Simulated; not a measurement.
Reading a saddle point

A first-order saddle point of CH6SSi, singlet, PBE0-D4/def2-TZVP, with one imaginary mode of 377i cm⁻¹:

```tsv
atom	x (Å)	y (Å)	z (Å)
Si1	-0.8977	-0.4130	-0.0870
S2	1.4467	-1.4897	0.0132
H3	0.1706	-1.6655	-0.7553
H4	-1.0449	-0.5276	1.4105
C5	-0.2527	1.3499	-0.3267
H6	1.0387	-2.4135	0.8979
H7	0.4552	1.6600	0.4434
H8	-1.1190	2.0206	-0.2851
H9	0.2031	1.4788	-1.3109
```

Program: an electronic-structure code. Basis: def2-TZVPP and def2-QZVPP. Cores are frozen in the correlated methods. Extrapolation: Hartree–Fock as exp(−7.88 √X), correlation as X^−2.97.

Task: Which contacts change along the imaginary mode, and what lies on either side? (Judge from chemistry; the calculation decides.)

Result: The calculation gives: The step is CH₆SSi ([CH3][SiH2][SH]) → CH₄Si ([CH3][SiH]) + H₂S (still joined by a long Si–S bond), with the molecules in contact on both sides. Shortening one way: S2–H3; lengthening the same way: Si1–S2, Si1–H3.
```csv
pair,one side (Å),saddle (Å),other side (Å)
S2–H3,3.00,1.50,1.35
Si1–S2,2.14,2.58,2.45
Si1–H3,1.49,1.78,3.05
```

Task: Which side is lower, and how far does the saddle lie above each? (An estimate is asked for; the value comes from the calculation.)

Result: Computed: The side with Si1–S2, Si1–H3 short is lower by 58.21 kcal/mol; the saddle lies 68.65 kcal/mol above it and 10.45 kcal/mol above the other (CCSD(T) at an estimated basis limit (MP2 extrapolated from triple and quadruple zeta, plus CCSD(T) − MP2 in triple zeta); electronic energies).

No T1 diagnostic of these runs exceeds 0.016. The restricted Hartree–Fock reference is unstable towards an unrestricted one at one or more of these structures.

Losses and insertions of silylenes and their heavier kin drive the gas-phase chemistry of silicon and germanium vapour deposition.

Labels in which every atom is bracketed show which atoms are joined, not bond orders.

For scale, one of the runs: CCSD(T)/def2-TZVPP, 199 basis functions, launched by `dft run in.yaml --threads 2 --pin off --events-out ev --progress --plain --max-ram 4352MiB`. The run took 48 s on 2 CPU threads (shared host), with 2.2 GiB of host memory at its peak.
